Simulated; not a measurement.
## BaP₂: from a trial structure to a relaxed crystal

All numbers below come from an electronic-structure code, DFT PBE, scalar-relativistic, plane waves, PAW. Cutoff 420 eV, Γ-centred k mesh, Gaussian smearing, no spin polarisation in the final step.

BaP₂ was placed on the Fe2P structure type (P-62m, No. 189), with Ba in place of P, P in place of Fe, at a guessed volume.

```
Ba P
1.0
     7.68487    0.00000    0.00000
    -3.84244    6.65530    0.00000
     0.00000    0.00000    4.49429
Ba P
3 6
Direct
  0.33333 0.66667 0.00000
  0.66667 0.33333 0.00000
  0.00000 0.00000 0.50000
  0.25600 0.00000 0.00000
  0.74399 0.74399 0.00000
  0.00000 0.25600 0.00000
  0.58901 0.00000 0.50000
  0.41099 0.41099 0.50000
  0.00000 0.58901 0.50000
```

Cell and atoms relax at zero pressure; the relaxation can't lower the symmetry of the start.

Energies over the elements count from the elements' standard structures at the same level, with no empirical corrections.

Describe the relaxed structure.

It keeps P-62m (No. 189), but not the shape of the type it started on. Conventional cell: a = 8.939 Å, c = 3.949 Å. Around Ba on Wyckoff site c (2 atoms of the primitive cell) lie 9 P at 3.24–3.35 Å and 2 Ba at 3.95 Å; around Ba on Wyckoff site b (1 atom of the primitive cell) lie 6 P at 3.20 Å, 3 P at 3.64 Å and 2 Ba at 3.95 Å; P on Wyckoff site f (3 atoms of the primitive cell) is coordinated by 2 P at 2.27 Å; around P on Wyckoff site g (3 atoms of the primitive cell) lie 2 P at 2.27 Å.

Space group P-62m (No. 189). a = 8.939 Å, b = 8.939 Å, c = 3.949 Å, α = 90.00°, β = 90.00°, γ = 120.00°
| atom | site | symmetry | x | y | z |
| --- | --- | --- | --- | --- | --- |
| Ba | 2c | -6.. | 0.3333 | 0.6667 | 0.0000 |
| Ba | 1b | -62m | 0.0000 | 0.0000 | 0.5000 |
| P | 3f | m2m | 0.2814 | 0.0000 | 0.0000 |
| P | 3g | m2m | 0.4074 | 0.0000 | 0.5000 |

What are its volume, energy, density and gap?

The volume per atom is 30.36 Å³ and the density is 3.63 g/cm³. The energy over the elements is -0.70 eV/atom and the gap on the 6×6×10 mesh is 0 eV (a metal).

The final run used a 6×6×10 mesh on its 9-atom cell and 0.10 eV smearing. The k mesh leaves about 4 meV/atom of noise in metals. A structure relaxed within its symmetry needn't be a true minimum.

Cost: 3 runs of about 23 core-minutes in all, on Intel Xeon Platinum 8259CL (Skylake/Cascade Lake) (shared hosts).